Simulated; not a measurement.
hydrogen fluoride, charge -1, doublet, at the geometry of the source list (a state made from the parent by changing its charge; the spin is typed, not shown lowest) (a gas-phase anion, which may not be bound at this level); the program with PBE0/STO-3G.

The input:
Input:
```yaml
crystal:
  periodic: [false, false, false]
  atoms:
    - {symbol: F, position_ang: [0.46630000, 0.00000000, 0.00000000]}
    - {symbol: H, position_ang: [-0.46630000, 0.00000000, 0.00000000]}
basis:
  gaussian:
    orbitals: STO-3G
hamiltonian:
  xc: pbe0
total_charge: -1
magnetization: {spin_polarized: true, initial_magnetization: 1}
```

What the program printed (banner, timings and long lists left out):

```
Functional definition: PBE0
76 factors; integrals over basis functions are off by at most 9.4e-6 eV
mean field evaluation 1: about -2673.4049 eV, gradient 5.1e0 eV
mean field evaluation 2: about -2673.6674 eV, gradient 1.9e-1 eV
mean field evaluation 4: about -2673.6886 eV, gradient 2.1e-1 eV
mean field evaluation 8: about -2673.6889 eV, gradient 7.8e-8 eV
mean field -2673.68888525 eV, -98.2562542414 hartree, gradient 1.0e-7 eV, S^2 0.750000; 0 other end points of the search recorded, 0 dependent functions left out
reference -2673.68889297 eV, -98.2562545252 hartree; 6, 5 occupied and 0, 1 virtual orbitals, 76 factors
Total energy: -2673.68889297 eV, -98.2562545252 hartree
```
